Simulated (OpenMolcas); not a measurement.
# doublet AlH+, step by step

Wanted: a series of 9 runs (ROHF/3-21G, CASSCF(3,5)/3-21G, CASPT2(3,5)/3-21G, CASPT2[IPEA 0](3,5)/3-21G, SC-NEVPT2(3,5)/3-21G, PC-NEVPT2(3,5)/3-21G, MC-PDFT[tPBE](3,5)/3-21G, MRCI(3,5)/3-21G, and more) of doublet AlH+. 

The results are computed with OpenMolcas 26.06.

1 further run of the same task is left out (set aside as unsound or not needed).

## (1) The system as given

The species is AlH+ (2 atoms), meant as a doublet with charge +1. SMILES of the parent species: `[AlH]`. Geometry: relaxed at PBE0-D4/def2-TZVP. That shape belongs to the parent species and isn't relaxed for this state.

Bond lengths: Al1–H2 1.665 Å.

## (2) The energy at ROHF/3-21G (run 1)

mol.xyz

```xyz
2

Al     0.000000     0.000000    -0.025640
H      0.000000     0.000000     1.639110
```

step1.inp

```
* AlH Hartree-Fock

&GATEWAY
 BasLib
 $CurrDir
 Coord
 mol.xyz
 Basis
 3-21G
 Group
 NoSym

&SEWARD

&SCF
 UHF
 Charge
 1
 Spin
 2
 PrOrbitals
 1 1

&RASSCF
 FileOrb
 $Project.UnaOrb
 Spin
 2
 Nactel
 1 0 0
 Inactive
 6
 Ras2
 1
 OutOrbitals
 Canonical
 OrbListing
 Nothing
```

The basis set 3-21G is read from a file made from the Basis Set Exchange's data (not shown).

Run with:

```bash
$ export MOLCAS_MEM=1860
$ pymolcas step1.inp > step1.log
```

Log, cut to the lines that bear on the results:

```text
--- Start Module: gateway ---
[...]
--- Stop Module: gateway /rc=_RC_ALL_IS_WELL_ ---
[...]
      Basis functions           15
[...]
--- Start Module: scf ---
[...]
       Convergence after  13 Iterations
[...]
::    Total SCF energy                               -240.8602593590
[...]
      Total spin, S                                     0.5175408848
[...]
--- Stop Module: scf /rc=_RC_ALL_IS_WELL_ ---
--- Start Module: rasscf ---
[...]
      Number of active orbitals                  1
[...]
      Spin quantum number                      0.5
[...]
      Active orbitals                            1
[...]
      Number of CSFs                             1
[...]
      Number of root(s) required                 1
[...]
      Convergence after 10 iterations
[...]
      printout of CI-coefficients larger than  0.05 for root  1
      energy=    -240.855226
      conf/sym  1     Coeff  Weight
             1  u   1.00000 1.00000
      Natural orbitals and occupation numbers for root  1
      sym 1:   1.000000
      ************************************************************************************************************************
      *                                                    Final results                                                     *
[...]
::    RASSCF root number  1 Total energy:   -240.85522575
[...]
      Total electronic charge=   13.000000
      Total            charge=    1.000000
[...]
      Dipole Moment (debye):
      Origin of the operator (angstrom)=    0.0000    0.0000    0.0343
                   X= -6.4066E-14               Y=  3.0022E-14               Z= -7.0441E-01           Total=  7.0441E-01
      Center of Charge (angstrom)
[...]
--- Stop Module: rasscf /rc=_RC_ALL_IS_WELL_ ---
[...]
```

Wall time 2.4 s (1 thread of Arm Neoverse V1, shared host); peak memory 0.37 GiB.

## (3) The energy at CASSCF(3,5)/3-21G (run 2)

mol.xyz is that of step 2.

step2.input

```
&GATEWAY
  BasLib=$CurrDir
  Coord=mol.xyz
  Basis=3-21G
  Group=NoSym

&SEWARD

&RASSCF
  FileOrb=$CurrDir/step1.RasOrb
  Spin=2
  Nactel=3 0 0
  Inactive=5
  Ras2=5
  OrbListing=Nothing
  OrbAppear=Compact
```

The basis set 3-21G is read from a file made from the Basis Set Exchange's data (not shown).

Run with:

```bash
$ export MOLCAS_MEM=1860
$ pymolcas step2.input > step2.log
```

Log, cut to the lines that bear on the results:

```text
--- Start Module: gateway ---
[...]
--- Stop Module: gateway /rc=_RC_ALL_IS_WELL_ ---
--- Start Module: seward ---
[...]
      Basis functions           15
--- Stop Module: seward /rc=_RC_ALL_IS_WELL_ ---
--- Start Module: rasscf ---
[...]
      Number of active orbitals                  5
[...]
      Spin quantum number                      0.5
[...]
      Active orbitals                            5
[...]
      Number of CSFs                            40
[...]
      Number of root(s) required                 1
[...]
      Convergence after  9 iterations
[...]
      printout of CI-coefficients larger than  0.05 for root  1
      energy=    -240.888417
      conf/sym  11111     Coeff  Weight
             1  2u000  -0.97466 0.94997
             7  u0200  -0.07276 0.00529
             8  0u200  -0.06665 0.00444
            12  ud00u   0.12115 0.01468
            22  uu00d   0.07275 0.00529
            27  u0020  -0.07276 0.00529
[...]
      Natural orbitals and occupation numbers for root  1
      sym 1:   1.932352   0.989534   0.020081   0.020081   0.037953
      ************************************************************************************************************************
      *                                                    Final results                                                     *
[...]
::    RASSCF root number  1 Total energy:   -240.88841652
[...]
      Total electronic charge=   13.000000
      Total            charge=    1.000000
[...]
      Dipole Moment (debye):
      Origin of the operator (angstrom)=    0.0000    0.0000    0.0343
                   X= -4.8704E-14               Y=  1.4411E-13               Z= -2.7920E-01           Total=  2.7920E-01
      Center of Charge (angstrom)
[...]
--- Stop Module: rasscf /rc=_RC_ALL_IS_WELL_ ---
[...]
```

Run time: 1.7 s. Hardware: 1 thread of Arm Neoverse V1, shared host; peak memory 0.37 GiB.

Run 3 isn't shown in full; the table further down has it.

## (4) The energy at CASPT2[IPEA 0](3,5)/3-21G (run 4)

mol.xyz is that of step 3.

step4.input

```
* AlH CASPT2
>>> EXPORT MOLCAS_PRINT=2
&GATEWAY
BASLIB = $CurrDir
COORD = mol.xyz
BASIS = 3-21G
GROUP = NoSym
&SEWARD
&RASSCF
FILEORB = $CurrDir/step2.RasOrb
SPIN = 2
NACTEL = 3 0 0
INACTIVE = 5
RAS2 = 5
ORBLISTING = Nothing
ORBAPPEAR = Compact
&CASPT2
IPEA = 0
IMAGINARY = 0.1
FROZEN = 5
```

The basis set 3-21G is read from a file made from the Basis Set Exchange's data (not shown).

Run with:

```bash
$ export MOLCAS_MEM=1860
$ pymolcas step4.input > step4.log
```

Log, cut to the lines that bear on the results:

```text
--- Start Module: gateway ---
[...]
--- Stop Module: gateway /rc=_RC_ALL_IS_WELL_ ---
[...]
      Basis functions           15
[...]
--- Start Module: rasscf ---
[...]
      Number of active orbitals                  5
[...]
      Spin quantum number                      0.5
[...]
      Active orbitals                            5
[...]
      Number of CSFs                            40
[...]
      Number of root(s) required                 1
[...]
      Convergence after  4 iterations
[...]
      printout of CI-coefficients larger than  0.05 for root  1
      energy=    -240.888417
      conf/sym  11111     Coeff  Weight
             1  2u000  -0.97466 0.94997
             7  u0200  -0.07276 0.00529
             8  0u200  -0.06665 0.00444
            12  ud00u   0.12115 0.01468
            22  uu00d   0.07275 0.00529
            27  u0020  -0.07276 0.00529
[...]
      Natural orbitals and occupation numbers for root  1
      sym 1:   1.932352   0.989534   0.020081   0.020081   0.037953
      ************************************************************************************************************************
      *                                                    Final results                                                     *
[...]
::    RASSCF root number  1 Total energy:   -240.88841652
[...]
      Total electronic charge=   13.000000
      Total            charge=    1.000000
[...]
      Dipole Moment (debye):
      Origin of the operator (angstrom)=    0.0000    0.0000    0.0343
                   X=  4.9274E-14               Y=  4.6320E-14               Z= -2.7920E-01           Total=  2.7920E-01
      Center of Charge (angstrom)
[...]
--- Stop Module: rasscf /rc=_RC_ALL_IS_WELL_ ---
--- Start Module: caspt2 ---
[...]
 ###    WARNING: User changed nr of frozen orbitals.                         ###
 ###############################################################################
[...]
      E2 (Variational):          -0.0025966788
      Total energy:            -240.8910132037
[...]
      Reference weight:           0.99837
[...]
::    CASPT2 Root  1     Total energy:   -240.89101320
[...]
--- Stop Module: caspt2 /rc=_RC_ALL_IS_WELL_ ---
[...]
```

Run time: 1.8 s. Hardware: 1 thread of Arm Neoverse V1, shared host; peak memory 0.37 GiB.

Runs 5 to 8 aren't shown in full; the table further down has their settings and results.

## (5) The energy at MRACPF(3,5)/3-21G (run 9)

mol.xyz is that of step 4.

step9.inp

```
&gateway
baslib = $CurrDir
coord = mol.xyz
basis = 3-21G
group = NoSym
&seward
&rasscf
fileorb = $CurrDir/step2.RasOrb
spin = 2
nactel = 3 0 0
inactive = 5
ras2 = 5
orblisting = Nothing
orbappear = Compact
&motra
lumorb
frozen = 5
&guga
electrons = 3
spin = 2
inactive = 0
active = 5
ciall = 1
&mrci
acpf
```

The basis set 3-21G is read from a file made from the Basis Set Exchange's data (not shown).

Run with:

```bash
$ export MOLCAS_MEM=1860
$ pymolcas step9.inp > step9.log
```

Log, cut to the lines that bear on the results:

```text
--- Start Module: gateway ---
[...]
--- Stop Module: gateway /rc=_RC_ALL_IS_WELL_ ---
[...]
      Basis functions           15
[...]
      Number of active orbitals                  5
[...]
      Spin quantum number                      0.5
[...]
      Active orbitals                            5
[...]
      Number of CSFs                            40
[...]
      Number of root(s) required                 1
[...]
      Convergence after  4 iterations
[...]
      printout of CI-coefficients larger than  0.05 for root  1
      energy=    -240.888417
      conf/sym  11111     Coeff  Weight
             1  2u000  -0.97466 0.94997
             7  u0200  -0.07276 0.00529
             8  0u200  -0.06665 0.00444
            12  ud00u   0.12115 0.01468
            22  uu00d   0.07275 0.00529
            27  u0020  -0.07276 0.00529
[...]
      Natural orbitals and occupation numbers for root  1
      sym 1:   1.932352   0.989534   0.020081   0.020081   0.037953
      ************************************************************************************************************************
      *                                                    Final results                                                     *
[...]
::    RASSCF root number  1 Total energy:   -240.88841652
[...]
      Dipole Moment (debye):
      Origin of the operator (angstrom)=    0.0000    0.0000    0.0343
                   X=  4.9274E-14               Y=  4.6320E-14               Z= -2.7920E-01           Total=  2.7920E-01
      Center of Charge (angstrom)
[...]
      *** WARNING: Default frozen orbitals is overwritten by user input.
      *** Default values:   2
[...]
--- Start Module: guga ---
[...]
--- Stop Module: guga /rc=_RC_ALL_IS_WELL_ ---
--- Start Module: mrci ---
[...]
       USE THE DEFAULT ACPF G-VALUE GFAC=  0.66666666666666663
[...]
    MR ACPF CALCULATION.
[...]
            REFERENCE CI ENERGY:  -240.88841652
[...]
        ACPF CORRELATION ENERGY:    -0.00324919
                    ACPF ENERGY:  -240.89166572
[...]
      Total electronic charge=   13.000000
      Total            charge=    1.000000
[...]
  ACPF State   1     Total energy:   -240.89166572
[...]
--- Stop Module: mrci /rc=_RC_ALL_IS_WELL_ ---
[...]
```

Wall time 1.8 s (1 thread of Arm Neoverse V1, shared host); peak memory 0.37 GiB.

## (6) Overview of the runs

```csv
run,level,active rule,inactive,energy (Eh),wall time
1,ROHF/3-21G,–,–,-240.855226,2.4 s
2,"CASSCF(3,5)/3-21G",full valence,5,-240.888417,1.7 s
3,"CASPT2(3,5)/3-21G",full valence,5,-240.890824,1.8 s
4,"CASPT2[IPEA 0](3,5)/3-21G",full valence,5,-240.891013,1.8 s
5,"SC-NEVPT2(3,5)/3-21G",full valence,5,-240.890650,1.8 s
6,"PC-NEVPT2(3,5)/3-21G",full valence,5,-240.890682,1.8 s
7,"MC-PDFT[tPBE](3,5)/3-21G",full valence,5,-241.181692,1.9 s
8,"MRCI(3,5)/3-21G",full valence,5,-240.891663,1.8 s
9,"MRACPF(3,5)/3-21G",full valence,5,-240.891666,1.8 s
```

## (7) Summary of results

```
                              quantity          value
run 9, MRACPF(3,5)/3-21G: total energy  -240.89167 Eh
```

In words: Below the ROHF energy at the same shape and in the same basis (3-21G): CASSCF(3,5) -33.2 mEh; CASPT2(3,5) -35.6 mEh; CASPT2[IPEA 0](3,5) -35.8 mEh; SC-NEVPT2(3,5) -35.4 mEh; PC-NEVPT2(3,5) -35.5 mEh; MRCI(3,5) -36.4 mEh. Active-space methods hold only the correlation inside their space unless a perturbation or CI step follows. All runs together took 17 s, the longest 2.4 s.
